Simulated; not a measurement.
I need a ranking of conformers of C5H9Cl, SMILES C=CC(Cl)CC. Use the program's Python interface. Level of theory (for the species named): B3LYP, cc-pVDZ basis, multiplicity 1.

The script, `conformers.py`:
```python
'''Rank force-field conformers of C5H9Cl by single points.'''

import dft as az
from rdkit import Chem
from rdkit.Chem import AllChem


def main() -> None:
    rd = Chem.AddHs(Chem.MolFromSmiles('C=CC(Cl)CC'))
    ids = list(AllChem.EmbedMultipleConfs(rd, numConfs=20, randomSeed=744, pruneRmsThresh=0.4))
    field = [energy for _, energy in AllChem.MMFFOptimizeMoleculeConfs(rd)]
    distinct = {round(e, 2): i for i, e in zip(ids, field)}
    chosen = sorted(distinct.items())[:3]
    found = []
    for force_field, index in chosen:
        mol = az.Crystal.molecule()
        for atom, xyz in zip(rd.GetAtoms(), rd.GetConformer(index).GetPositions()):
            mol = mol.atom(atom.GetSymbol(), xyz.round(5).tolist())
        model = mol.calculation()
        model = model.basis(gaussian='cc-pVDZ').functional('b3lyp')
        found.append(model.run(threads=1).report['free_energy_ev'])
    print('conformer   MMFF (kcal/mol)   this level (eV)')
    for (force_field, index), e in zip(chosen, found):
        print(f'{index:9d} {force_field - chosen[0][0]:17.2f} {(e - min(found)):17.3f}')


if __name__ == '__main__':
    main()
```

```console
$ python conformers.py
conformer   MMFF (kcal/mol)   this level (eV)
        4              0.00             0.005
        2              0.16             0.000
        6              0.46             0.035
```

Notes:
- The conformers keep their force-field geometries.
- b3lyp holds the VWN-RPA fit, as in Gaussian; the form of ORCA and Turbomole is b3lyp5.
- Wall time of the script: 21 s on 1 thread of Arm Neoverse V1, with other jobs on the host, peak memory 0.42 GiB.
